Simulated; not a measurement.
Input:

```yaml
crystal:
  periodic: [false, false, false]
  atoms:
    - { symbol: Cl, position_ang: [-1.498723, -0.937989, 1.386886] }
    - { symbol: C, position_ang: [-0.360222, 0.235233, -0.719959] }
    - { symbol: F, position_ang: [-0.591201, -0.678549, -1.670256] }
    - { symbol: H, position_ang: [-1.090554, 1.079682, -0.686036] }
    - { symbol: C, position_ang: [0.775005, 0.143272, 0.180347] }
    - { symbol: H, position_ang: [1.56987, -0.544023, -0.137675] }
    - { symbol: H, position_ang: [1.122805, 1.111928, 0.562783] }
    - { symbol: H, position_ang: [0.07302, -0.409554, 1.083809] }
basis:
  gaussian: { orbitals: STO-3G }
hamiltonian:
  xc: b3lyp
  dispersion: d4
md:
  timestep: 0.5
  n_steps: 200
  ensemble: nve
  temperature: 300.0
  initial_velocities: maxwell_boltzmann
  seed: 10227
```

Launched with:

```bash
$ dft run input.yaml --threads 1 --pin off --max-ram 2048MiB --backend cpu --events-out ev --progress --plain --runs-dir out
```

Hardware: 1 thread of Arm Neoverse V1, on a shared host.

Problem. Roughly how long does this run take, and how much memory?

Solution. 4.4 min, with a peak of 0.19 GiB, for 201 ionic steps.
